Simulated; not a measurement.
# SiH₄ (singlet): trial inputs and their diagnosis at scale of all distances = 1.288

2 inputs are run for SiH₄ (singlet) as typed; the log has to tell whether the result can be used and what must change.

Program: an electronic-structure code, Gaussian basis. Level of theory: the settings change from run to run. These are calculated values, not measurements.

## 1. The geometry

The geometry derives from a PBE0/def2-TZVP stationary point (not a proven minimum). All distances are scaled together.

5 atoms, charge 0, spin multiplicity 1.

Atoms are counted from 1 here; the program's logs count them from 0.

No contacts short enough for the rule that draws bonds.

## 2. Input 1

in.yaml reads:

```yaml
crystal:
  periodic: [false, false, false]
  atoms:
    - {symbol: Si, position_ang: [0.000000, 0.000000, 0.000000]}
    - {symbol: H, position_ang: [1.102335, 1.106064, 1.103598]}
    - {symbol: H, position_ang: [-1.107102, -1.100498, 1.104390]}
    - {symbol: H, position_ang: [-1.100893, 1.101929, -1.109160]}
    - {symbol: H, position_ang: [1.105659, -1.107494, -1.098827]}
basis:
  gaussian: {orbitals: 6-31G}
magnetization: {spin_polarized: false}
correlation: {method: afqmc, electrons: outside_noble_gas}
scf: {lower_state_search: off}
output: {forces: true}
```

The run is started by

```bash
dft run in.yaml --threads 1 --pin off --events-out ev --progress --plain --max-ram 2393MiB
```

Output:

```text
Error: YAML parse error: error: line 12 column 23: unknown variant `afqmc`, expected one of mp2, rpa, ccsd, ccsd_t, bccd, bccd_t, ccsdt, ccsdt_q, ccsdt_q_b, ccsdtq, fci, sc_nevpt2, fic_nevpt4_sd, fic_mrcisd_q, fic_mrcisd_q_relaxed
  --> <input>:12:23
   |
10 |   gaussian: {orbitals: 6-31G}
11 | magnetization: {spin_polarized: false}
12 | correlation: {method: afqmc, electrons: outside_noble_gas}
   |                       ^ unknown variant `afqmc`, expected one of mp2, rpa, ccsd, ccsd_t, bccd, bccd_t, ccsdt, ccsdt_q, ccsdt_q_b, ccsdtq, fci, sc_nevpt2, fic_nevpt4_sd, fic_mrcisd_q, fic_mrcisd_q_relaxed
13 | scf: {lower_state_search: off}
14 | output: {forces: true}
   |
```

Wall time 0.03 s (1 thread of Intel Xeon 6975P-C, shared host).

**Diagnosis.** The run was refused. The method's name isn't one that the program knows. Cure: name one from the list in the message.

## 3. Input 2

in.yaml reads:

```yaml
crystal:
  periodic: [false, false, false]
  atoms:
    - {symbol: Si, position_ang: [0.000000, 0.000000, 0.000000]}
    - {symbol: H, position_ang: [1.102335, 1.106064, 1.103598]}
    - {symbol: H, position_ang: [-1.107102, -1.100498, 1.104390]}
    - {symbol: H, position_ang: [-1.100893, 1.101929, -1.109160]}
    - {symbol: H, position_ang: [1.105659, -1.107494, -1.098827]}
basis:
  gaussian: {orbitals: 6-31G}
magnetization: {spin_polarized: false}
correlation: {method: sc_nevpt2, electrons: valence}
```

The command is unchanged.

Output:

```text
Error: this correlation method needs an active space: name one as the reference
```

It took 0.03 s on 1 thread of Intel Xeon 6975P-C, shared host.

Diagnosis: The run was refused. This method needs an active space and has none. Fix: add an active_space block.

## 4. Summary

| input | level | ended | cause | time |
| --- | --- | --- | --- | --- |
| 1 | 'afqmc'/6-31G | refused | the method's name isn't one that the program knows | 0.03 s |
| 2 | 'sc_nevpt2'/6-31G | refused | this method needs an active space and has none | 0.03 s |

2 refused.
